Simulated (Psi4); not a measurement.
# One shape, several levels: AlH6P (Al(PH3)H3)

Aim: a comparison of 3 runs (B3LYP/6-31G*, CC3/aug-pcseg-0) of AlH6P (Al(PH3)H3). 

The results are computed with Psi4 1.11.

### 1 The structure to begin with

The species is AlH6P (8 atoms), typed as a singlet with charge 0. As SMILES, `[H][Al]([H])([H])<-[PH3]`. The shape comes from GFN2-xTB, which is rough for such elements, and wasn't checked as a minimum.

Bond lengths: Al1–P2 2.511 Å, P2–H3 1.382 Å, P2–H4 1.382 Å, P2–H5 1.382 Å, Al1–H6 1.569 Å, Al1–H7 1.567 Å, Al1–H8 1.569 Å. Some angles: Al1–P2–H3 122.1°, Al1–P2–H4 121.1°, Al1–P2–H5 122.9°, P2–Al1–H6 95.6°, P2–Al1–H7 95.8°, P2–Al1–H8 95.7°, H3–P2–H4 94.5°, H3–P2–H5 94.5°, H4–P2–H5 94.5°, H6–Al1–H7 119.1°.

### 2 Energy and gradient at B3LYP/6-31G(d) (spherical functions) (run 1)

The input, alh6p.xyz:

```xyz
8
AlH6P
Al    -0.004720     0.010610    -1.471770
P     -0.004240    -0.001220     1.038800
H      0.670990     0.952590     1.777140
H      0.509580    -1.071000     1.747700
H     -1.162200     0.080150     1.789520
H      1.557000    -0.010290    -1.624410
H     -0.766580     1.371240    -1.623740
H     -0.799830    -1.332080    -1.633240
```

The input, calc.py:

```python
import psi4

psi4.set_memory('1600 MB')
psi4.set_num_threads(1)
psi4.set_output_file('alh6p.out', False)

with open('alh6p.xyz') as f:
    atoms = ''.join(f.readlines()[2:])
mol = psi4.geometry('0 1\n' + atoms + 'symmetry c1\nno_reorient\nno_com')

psi4.set_options({
    'reference': 'rks',
    'puream': True,
    'e_convergence': 1e-09,
    'd_convergence': 1e-08,
    'scf_type': 'pk',
    'dft_radial_points': 99,
    'dft_spherical_points': 590,
})

result, w = psi4.gradient('b3lyp/6-31G*', return_wfn=True)
psi4.oeprop(w, 'DIPOLE', 'MAYER_INDICES', 'LOWDIN_CHARGES', title='B3LYP')
print('gradient / Eh bohr^-1')
print(result.np.round(6))
print(f'energy = {w.energy():.10f} Eh')
```

On the command line:

```
$ python calc.py
```

alh6p.out:

```text
Psi4 1.11 release

gradient() will perform analytic gradient computation.

   => Loading Basis Set <=

    Name: 6-31G*
    Role: ORBITAL
    Keyword: BASIS

         ---------------------------------------------------------
                                   SCF
                              RKS Reference
                        1 Threads,   1525 MiB Core
         ---------------------------------------------------------

  ==> Geometry <==

    Molecular point group: c1
    Full point group: C1

[... 93 lines left out ...]
    Weights Tolerance      =       1.00E-15
[... 54 lines left out ...]
   @RKS iter   5:  -587.35919765158599   -6.23873e-06   1.51546e-05 DIIS
[... 38 lines left out ...]
  @RKS Final Energy:  -587.35919810036921
[... 9 lines left out ...]
    Total Energy =                       -587.3591981003692126
[... 139 lines left out ...]
 Dipole Z            :          7.4530261           -5.8922416            1.5607844
[... 25 lines left out ...]
                 6                   7                   8

    1     0.93962368850290     0.94174543040869     0.94051853179347
    2     0.01196398351686     0.01055098723057     0.01134248290620
    3    -0.00011166643077    -0.00021468810237     0.00736845622639
[... 4 lines of this table left out ...]
    8     0.00679540297672     0.00672798319332     0.00000000000000

  Atomic Valences:

 #  #
 Irrep: 1
      1:    3.216633378802148
      2:    3.250341071106309
      3:    0.957176087145940
      4:    0.957182838664090
      5:    0.957191683299138
      6:    0.972343279726331
      7:    0.972600794485386
      8:    0.972433629568603
```

On the terminal:

```text
gradient / Eh bohr^-1
[[-9.7000e-05  2.6600e-04  2.0200e-04]
 [-2.4200e-04  2.1800e-04  3.6410e-03]
 [-9.2140e-03 -1.3416e-02 -3.3930e-03]
 [-7.0570e-03  1.4618e-02 -3.1590e-03]
 [ 1.6250e-02 -1.1840e-03 -3.3880e-03]
 [-8.0710e-03  1.1700e-04  1.8700e-03]
 [ 4.1850e-03 -7.5940e-03  2.1980e-03]
 [ 4.2480e-03  6.9740e-03  2.0270e-03]]
energy = -587.3591981004 Eh
```

Run time: 7.5 s. Hardware: 1 thread of INTEL XEON PLATINUM 8581C at 2.30GHz (Emerald Rapids), shared host; peak memory 0.79 GiB.

### 3 The energy at CC3/aug-pcseg-0 (density fitting) (run 2)

The input, calc.inp:

```
memory 1600 MB

molecule molecule1 {
  0 1
  Al
  P 1 2.510598
  H 2 1.38233 1 122.07058
  H 2 1.382382 3 94.50249 1 131.35857
  H 2 1.382416 3 94.50179 4 94.88161
  H 1 1.569301 2 95.56714 3 55.60092
  H 1 1.566793 6 119.08043 2 99.81863
  H 1 1.568786 7 119.13226 6 -160.49825
  units angstrom
  symmetry c1
  no_reorient
  no_com
}

set {
  scf_type    disk_df
  freeze_core true
}

result, w = energy("cc3/aug-pcseg-0", return_wfn=True)
```

On the command line:

```
$ psi4 -i calc.inp -o calc.out -n 1
```

calc.out:

```text
Psi4 1.11 release

   => Loading Basis Set <=

    Name: AUG-PCSEG-0
    Role: ORBITAL
    Keyword: BASIS

         ---------------------------------------------------------
                                   SCF
                              RHF Reference
                        1 Threads,   1525 MiB Core
         ---------------------------------------------------------

  ==> Geometry <==

    Molecular point group: c1
    Full point group: C1

    Geometry (in Angstrom), charge = 0, multiplicity = 1:

[... 92 lines left out ...]
   @DF-RHF iter   1:  -585.25839572239727   -3.89358e-01   3.88380e-03 ADIIS/DIIS
[... 6 lines left out ...]
   @DF-RHF iter   8:  -585.30736548650577   -5.26711e-10   4.24999e-08 DIIS
[... 37 lines left out ...]
    Two-Electron Energy =                 312.0763722105766647
[... 111 lines left out ...]
	Nuclear Rep. energy          =     87.77677070543268
[... 54 lines left out ...]
    Iterations converged.
[... 25 lines left out ...]
    SCF energy       (wfn)                    = -585.307365486515209
    Reference energy (file100)                = -585.307387690552559

    Opposite-spin MP2 correlation energy      =   -0.102698791797610
    Same-spin MP2 correlation energy          =   -0.012014591883401
    Singles MP2 correlation energy            =   -0.000000000000000
    MP2 correlation energy                    =   -0.114713383681010
      * MP2 total energy                      = -585.422101074233524
    CC3 correlation energy                    =   -0.153958368019261
      * CC3 total energy                      = -585.461346058571849

    Psi4 run time: 0:00:07.25
```

Wall time 8.1 s (1 thread of INTEL XEON PLATINUM 8581C at 2.30GHz (Emerald Rapids), shared host); peak memory 0.23 GiB.

### 4 The energy at CC3/aug-pcseg-0 (density fitting, Cartesian functions) (run 3)

alh6p.xyz is that of step 2.

The input, calc.py:

```python
import psi4

psi4.set_memory('1600 MB')
psi4.set_num_threads(1)
psi4.set_output_file('run.log', False)

with open('alh6p.xyz') as f:
    atoms = ''.join(f.readlines()[2:])
molecule = psi4.geometry('0 1\n' + atoms + 'symmetry c1\nno_reorient\nno_com')

psi4.set_options({
    'scf_type': 'disk_df',
    'freeze_core': True,
    'puream': False,
})

energy_value, wavefunction = psi4.energy('cc3/aug-pcseg-0', return_wfn=True)
print(f'total energy {energy_value:.8f} hartree = {energy_value * 27.211386:.5f} eV')
for k, v in sorted(psi4.core.scalar_variables().items()):
    print(f'{k:45s} {v:18.10f}')
```

On the command line:

```
$ python calc.py
```

run.log:

```text
h
    h
    h

    -----------------------------------------------------------------------

    Memory:     1.5 GiB
    Threads:    1
                ecpint, einsums, f̶o̶r̶t̶e̶, gauxc, gcp, g̶d̶m̶a̶, geometric, g̶p̶u̶_̶d̶f̶c̶c̶,
                i̶n̶t̶e̶g̶r̶a̶t̶o̶r̶x̶x̶, i̶p̶i̶, libefp, m̶d̶i̶, m̶p̶2̶d̶, m̶r̶c̶c̶, ooo,
                o̶p̶e̶n̶f̶e̶r̶m̶i̶o̶n̶p̶s̶i̶4̶, pcmsolver, p̶s̶i̶4̶f̶o̶c̶k̶c̶i̶, p̶s̶i̶x̶a̶s̶,
                p̶y̶e̶i̶n̶s̶u̶m̶s̶, r̶e̶s̶p̶, s̶i̶m̶i̶n̶t̶, s̶n̶s̶m̶p̶2̶,
                v̶2̶r̶d̶m̶_̶c̶a̶s̶s̶c̶f̶

[... 111 lines left out ...]
   @DF-RHF iter   1:  -585.25838593573133   -3.89352e-01   3.88344e-03 DIIS/ADIIS
[... 6 lines left out ...]
   @DF-RHF iter   8:  -585.30734182195101   -5.27280e-10   4.25078e-08 DIIS
[... 37 lines left out ...]
    Two-Electron Energy =                 312.0767271704076506
[... 111 lines left out ...]
	Nuclear Rep. energy          =     87.77677927559471
[... 54 lines left out ...]
    Iterations converged.
[... 25 lines left out ...]
    SCF energy       (wfn)                    = -585.307341821960222
    Reference energy (file100)                = -585.307387672413824

    Opposite-spin MP2 correlation energy      =   -0.102716562243476
    Same-spin MP2 correlation energy          =   -0.012015298794865
    Singles MP2 correlation energy            =   -0.000000000000000
    MP2 correlation energy                    =   -0.114731861038341
      * MP2 total energy                      = -585.422119533452133
    CC3 correlation energy                    =   -0.153990711358848
      * CC3 total energy                      = -585.461378383772626
```

Standard output:

```text
total energy -585.46137838 hartree = -15931.21556 eV
CC D1 DIAGNOSTIC                                    0.0217447353
CC D2 DIAGNOSTIC                                    0.1342013960
CC NEW D1 DIAGNOSTIC                                0.0217447353
CC T1 DIAGNOSTIC                                    0.0104413523
CC3 CORRELATION ENERGY                             -0.1539907114
CC3 TOTAL ENERGY                                 -585.4613783838
CURRENT CORRELATION ENERGY                         -0.1539907114
CURRENT ENERGY                                   -585.4613783838
CURRENT REFERENCE ENERGY                         -585.3073418220
DD SOLVATION ENERGY                                 0.0000000000
HF KINETIC ENERGY                                 586.5852180629
HF POTENTIAL ENERGY                             -1171.8925598849
HF TOTAL ENERGY                                  -585.3073418220
HF VIRIAL RATIO                                     1.9978214994
MP2 CORRELATION ENERGY                             -0.1147318610
MP2 DOUBLES ENERGY                                 -0.1147318610
MP2 OPPOSITE-SPIN CORRELATION ENERGY               -0.1027165622
MP2 SAME-SPIN CORRELATION ENERGY                   -0.0120152988
MP2 SINGLES ENERGY                                 -0.0000000000
MP2 TOTAL ENERGY                                 -585.4221195335
NUCLEAR REPULSION ENERGY                           87.7767792756
ONE-ELECTRON ENERGY                              -985.1608482680
PCM POLARIZATION ENERGY                             0.0000000000
PE ENERGY                                           0.0000000000
SCF ITERATION ENERGY                             -585.3073418220
SCF ITERATIONS                                      9.0000000000
SCF TOTAL ENERGY                                 -585.3073418220
TWO-ELECTRON ENERGY                               312.0767271704
```

Run time: 8.1 s. Hardware: 1 thread of INTEL XEON PLATINUM 8581C at 2.30GHz (Emerald Rapids), shared host; peak memory 0.23 GiB.

### 5 The series

```tsv
run	level	task	integrals	integral approximation	energy (Eh)	HOMO energy (eV)	LUMO energy (eV)	HOMO–LUMO gap (eV)	wall time
1	B3LYP/6-31G* (spherical functions)	gradient	pk	none	-587.359198	-7.64	-0.05	7.59	7.5 s
2	CC3/aug-pcseg-0 (density fitting)	energy	disk_df	program's default	-585.461346	-11.04	0.70	11.74	8.1 s
3	CC3/aug-pcseg-0 (density fitting, Cartesian functions)	energy	disk_df	program's default	-585.461378	-11.04	0.70	11.75	8.1 s
```

### 6 Results

| quantity | value |
| --- | --- |
| run 3: ground-state or mean-field energy | -585.46138 Eh |
| run 3: HOMO energy (Hartree–Fock orbitals) | -11.04 eV |
| run 3: LUMO energy (Hartree–Fock orbitals) | 0.70 eV |
| run 3: HOMO–LUMO gap (Hartree–Fock orbitals) | 11.75 eV |
| run 3: correlation energy (10 core orbitals frozen) | -154.0 mEh |
| run 3: T1 diagnostic | 0.010 |

In words: All runs together took 24 s, the longest 8.1 s.
